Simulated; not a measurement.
Input for the program: R-B2PLYP/def2-TZVPPD on C2H3N (SMILES CC#N) with ghost functions. Files ending in .json are basis or fitting sets from the Basis Set Exchange.

Input:
```yaml
crystal:
  periodic: [false, false, false]
  atoms:
    - {symbol: C, position_ang: [-0.28641491, 0.48113615, 5.35599881]}
    - {symbol: C, position_ang: [-0.17655682, 0.20074012, 3.93470178]}
    - {symbol: N, position_ang: [-0.08914837, -0.02153158, 2.81219262]}
    - {symbol: H, position_ang: [-0.48580953, 1.54120085, 5.51334125]}
    - {symbol: H, position_ang: [-1.10065078, -0.09991404, 5.78928534]}
    - {symbol: H, position_ang: [0.64317423, 0.21778310, 5.86081117]}
basis:
  gaussian:
    orbitals: def2-TZVPPD.json
    ghost_atoms:
      - {symbol: C, position_ang: [-0.58144646, 0.18713461, -0.74374357]}
      - {symbol: O, position_ang: [0.25250727, -0.73879965, -0.07729619]}
      - {symbol: H, position_ang: [-1.63438706, 0.08617769, -0.45137679]}
      - {symbol: H, position_ang: [-0.50569756, -0.01386227, -1.81302957]}
      - {symbol: H, position_ang: [-0.27434364, 1.22616870, -0.56933294]}
      - {symbol: H, position_ang: [0.19255585, -0.56495809, 0.87279264]}
hamiltonian:
  xc: {name: B2PLYP}
magnetization: {spin_polarized: false}
correlation: {electrons: outside_noble_gas}
scf: {lower_state_search: off}
```

Output:

```
WARN dft: RAYON_NUM_THREADS=1 ignored (pool sized by the plan → 1); use --threads N
Functional definition: B2PLYP
these checks for a lower state are left out or cut short: stability, starts, cluster_reference, orbital_swaps, neighbouring_geometries, increment
integrals: 0.93 GiB planned
1793 factors; integrals over basis functions are off by at most 1.2e-3 eV
mean field: 1.57 GiB planned
mean field evaluation 1: about -3602.6114 eV, gradient 4.1e1 eV
mean field evaluation 2: about -3602.6116 eV, gradient 4.1e1 eV
mean field evaluation 4: about -3605.9921 eV, gradient 1.2e1 eV
mean field evaluation 8: about -3606.2703 eV, gradient 2.5e-1 eV
mean field evaluation 16: about -3606.2705 eV, gradient 4.9e-6 eV
mean field -3606.27046490 eV, -132.5279951671 hartree, gradient 4.9e-6 eV, S^2 0.000000; 0 other end points of the search recorded, 0 dependent functions left out
3 core orbitals not correlated
reference -3606.27060410 eV, -132.5280002827 hartree; 8, 8 occupied and 296, 296 virtual orbitals, 1793 factors
second order -17.21827073 eV of doubles, -0.00000000 eV of singles
Total energy: -3610.91953720 eV, -132.6988454229 hartree
Checks for a lower state left out: stability, starts, cluster_reference, orbital_swaps, neighbouring_geometries, increment
```

Self-consistency was reached.

Cost: roughly 14 core-seconds.
